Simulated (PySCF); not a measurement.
Isomers of C5H8. Isolated molecules, 0 K electronic values unless said otherwise. One relaxed conformer stands for each flexible species; it need not be the lowest. Strings in code marks are SMILES.

All values below come from B3LYP-D3(BJ)/def2-TZVP run with PySCF 2.14.0. B3LYP has the VWN-RPA correlation part, as in Gaussian. 

```csv
species,HOMO (eV),HOMO–LUMO gap (eV)
`C1(C)(C=C1)C`,-6.98,6.87
`C=C/C=C\C` (C–C–C–C torsion 180°),-6.28,5.40
`C[C@]12C[C@H]1C2`,-6.54,7.67
`C(#C)CCC`,-7.42,8.10
"`C=CCC=C` (C–C–C–C torsion 117°, C–C–C–C torsion 117°)",-7.15,6.77
`C=C=C(C)C`,-6.69,7.02
```
